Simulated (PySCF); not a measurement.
## One molecule, many functionals

Compound: C5H8.
InChI=1S/C5H8/c1-3-5-4-2/h3-5H,1H2,2H3/b5-4-

Linear-response calculations in the def2-SVPD basis (PySCF; singlets by full response, triplets Tamm–Dancoff, core orbitals frozen in the response; HF means time-dependent Hartree–Fock). 'Strongest' is the level of largest summed f among the singlets computed (10 roots, of which the last may lack a degenerate partner); it can jump between rows when another state enters that window. S1 is the lowest singlet of each run and needn't be the same state throughout; f(S1) is that of one state. One conformer (not necessarily the lowest) at the PBE0-D3(BJ)/def2-SVP geometry, without solvent, vibrations or thermal averaging.

```tsv
functional	kind	S1 (eV)	f(S1)	strongest (eV)	T1 (eV)	HOMO (eV)	gap (eV)	ionisation energy, ΔSCF (eV)
LDA	LDA	5.33	0.580	5.33	3.28	-5.70	3.81	8.66
PBE	GGA	5.36	0.596	5.36	3.10	-5.53	3.85	8.42
B3LYP	global hybrid, 20% exact exchange	5.54	0.682	5.54	3.10	-6.29	5.34	8.45
PBE0	global hybrid, 25% exact exchange	5.63	0.699	5.63	3.04	-6.49	5.75	8.44
BHandHLYP	global hybrid, 50% exact exchange	5.77	0.785	5.77	3.02	-7.31	7.64	8.28
CAM-B3LYP	range-separated hybrid	5.72	0.737	5.72	3.11	-7.71	8.07	8.51
wB97X-D	range-separated hybrid	5.73	0.741	5.73	3.19	-8.24	9.24	8.46
LC-wPBE	range-separated hybrid	5.93	0.775	5.93	3.04	-9.02	10.48	8.60
HF	Hartree–Fock	5.97	0.926	5.97	2.63	-8.51	11.41	not settled
```

S1 runs from 5.33 eV (LDA) to 5.97 eV (HF), a spread of 0.64 eV, while the orbital gap spreads over 7.6 eV. Along PBE (0%), B3LYP (20%), PBE0 (25%), BHandHLYP (50%), HF (100%) S1 rises with the share of exact exchange. −ε(HOMO) comes closest to its own ΔSCF ionisation energy with wB97X-D (-0.22 eV) and misses most with LDA (-2.96 eV). 'Not settled' means that the ion's SCF failed to converge or may have ended in another state than the lowest.

Cost: 9 timed runs behind this (inputs of 13 atoms) needed 5.6 to 38 s of wall time each (median 22 s), on one thread (processor not recorded). Of these: TDDFT HF/def2-SVPD, 5.6 s; TDDFT PBE0/def2-SVPD, 21 s; TDDFT BHandHLYP/def2-SVPD, 21 s; TDDFT wB97X-D/def2-SVPD, 23 s; TDDFT CAM-B3LYP/def2-SVPD, 27 s; TDDFT PBE/def2-SVPD, 38 s. Each time covers all that its run computed.
